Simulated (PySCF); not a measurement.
Ranking problems on computed properties.

Species are written as SMILES; each is one conformer at its optimised geometry, gas phase, non-relativistic unless stated; the electronic structure was computed with PySCF and density fitting.

The conformers computed, where there is a choice (atom-mapped SMILES and torsion angles):
- `[H]/[N:1]=[CH:2]\[CH2:3][CH2:4][C:5]([NH2:6])=[O:7]`: N1–C2–C3–C4 106°, C2–C3–C4–C5 -72°, C3–C4–C5–N6 151°, H–N6–C5–C4 179°, H–N6–C5–C4 -3°
- `[H]/[N:1]=[CH:2]\[c:3]1[cH:4][cH:5][c:6]([F:7])[o:8]1`: N1–C2–C3–C4 0°
- `[CH2:1]=[C:2]([Cl:3])/[CH:4]=[CH:5]\[CH:6]=[CH:7]\[F:8]`: C1–C2–C4–C5 180°, C4–C5–C6–C7 180°
- `[CH3:1][C@@H:2]([F:3])[CH2:4][SiH2:5][F:6]`: C1–C2–C4–Si5 -171°, C2–C4–Si5–F6 -174°
- `[N:1]#[C:2][C@H:3]([F:4])[O:5][CH:6]1[CH:7]=[CH:8]1`: C2–C3–O5–C6 -169°, C3–O5–C6–C7 -139°
- `[N:1]#[C:2][Si:3]1([PH2:4])[SiH2:5][SiH2:6][SiH2:7]1`: H–P4–Si3–C2 -82°, H–P4–Si3–C2 -174°
- `[CH3:1][O:2][CH2:3][c:4]1[n:5][cH:6][n:7][o:8]1`: C1–O2–C3–C4 73°, O2–C3–C4–N5 -60°
- `[F:1]/[CH:2]=[CH:3]/[C:4]1=[C:5]([Cl:6])[CH2:7][CH2:8]1`: C2–C3–C4–C5 180°
- `[CH3:1][O:2][c:3]1[n:4][n:5][c:6]([CH3:7])[o:8]1`: C1–O2–C3–N4 0°
- `[SiH3:1][S:2][CH2:3][O:4][c:5]1[n:6][cH:7][s:8][n:9]1`: Si1–S2–C3–O4 30°, S2–C3–O4–C5 174°, C3–O4–C5–N6 -1°

The conformers of `F[C@@H]1C(Cl)=C[C@H]2C[C@@H]12` aren't listed.

(1) Rank by lowest triplet excitation (Tamm–Dancoff), highest first (TDA PBE0/def2-SVPD at GFN2-xTB geometries).
A. `ClC1=CCC=CC1`
B. `[H]/N=C\CCC(N)=O`
C. `C=C(Cl)/C=C\C=C\F`
D. `o1c(F)ccc1/C=N\[H]`
E. `C[C@@H](F)C[SiH2]F`
F. `N#C[C@H](F)OC1C=C1`

(2) Rank by HOMO energy, lowest first (PBE0/def2-SVPD at GFN2-xTB geometries).
A. `N#C[Si]1(P)[SiH2][SiH2][SiH2]1`
B. `ClC1=CCC=CC1`
C. `C[C@@H](F)C[SiH2]F`
D. `COCc1ncno1`
E. `O=C1OC[C@H](F)O1`
F. `C(CC/C=N\[H])(N)=O`
G. `C=C(Cl)/C=C\C=C\F`
H. `N#C[C@H](F)OC1C=C1`

(3) Give the two extremes of that set in hartree.

(4) Rank by dipole moment, highest first (PBE0/def2-SVPD at GFN2-xTB geometries).
A. `[H]/N=C\c1ccc(F)o1`
B. `N#C[Si]1(P)[SiH2][SiH2][SiH2]1`
C. `O=C1OC[C@H](F)O1`
D. `ClC1=CCC=CC1`
E. `C(Cl)(=C)/C=C\C=C\F`

(5) Rank by electronic spatial extent ⟨r²⟩ about the centre of nuclear charge, lowest first (PBE0/def2-SVPD at GFN2-xTB geometries).
A. `O=C1OC[C@H](F)O1`
B. `C(/C=C\C(Cl)=C)=C\F`
C. `ClC1=CCC=CC1`
D. `N#C[C@H](F)OC1C=C1`
E. `[H]/N=C\CCC(N)=O`

(6) Rank by HOMO–LUMO gap, lowest first (PBE0/def2-SVPD at GFN2-xTB geometries).
A. `[Si]1(C#N)(P)[SiH2][SiH2][SiH2]1`
B. `ClC1=CCC=CC1`
C. `O=C1OC[C@H](F)O1`
D. `C[C@@H](F)C[SiH2]F`
E. `F[C@@H]1C(Cl)=C[C@H]2C[C@@H]12`

(7) Rank by smallest rotational constant, highest first (GFN2-xTB).
A. `C1(=C(CC1)Cl)/C=C/F` (C6H6ClF)
B. `COc1nnc(C)o1` (C4H6N2O2)
C. `[SiH3]SCOc1ncsn1` (C3H6N2OS2Si)
D. `F[C@H]1COC(=O)O1` (C3H3FO3)
E. `[H]/N=C\CCC(N)=O` (C4H8N2O)
F. `O` (H2O)
G. `N#C[C@H](F)OC1C=C1` (C5H4FNO)

(8) Give the two extremes of that set in cm⁻¹.

## Answers

(1) E (7.22 eV), F (4.60 eV), B (4.28 eV), A (4.15 eV), D (3.01 eV), C (2.45 eV).

(2) E (-9.27 eV), C (-8.86 eV), H (-8.70 eV), D (-8.02 eV), A (-7.54 eV), F (-7.17 eV), B (-6.91 eV), G (-6.49 eV).

(3) `O=C1OC[C@H](F)O1`: -0.341 Eh; `C=C(Cl)/C=C\C=C\F`: -0.238 Eh.

(4) C (4.72 D), B (4.35 D), A (2.72 D), E (2.50 D), D (1.96 D).

(5) A (614 bohr²), E (816 bohr²), C (959 bohr²), D (1019 bohr²), B (1563 bohr²).

(6) A (5.38 eV), E (6.55 eV), B (6.87 eV), D (9.02 eV), C (9.47 eV).

(7) F (283.666 GHz), D (1.901 GHz), E (1.606 GHz), B (1.168 GHz), G (1.074 GHz), A (0.684 GHz), C (0.417 GHz).

(8) `[SiH3]SCOc1ncsn1`: 0.0139 cm⁻¹; `O` (water): 9.4621 cm⁻¹.

Timing: 14 timed runs behind this (inputs of 3 to 15 atoms) needed 0.9 to 86 s of wall time each (median 40 s), on one thread of various Arm Neoverse and Intel Xeon processors (where recorded). Some hosts were shared with other jobs, which can slow a run.
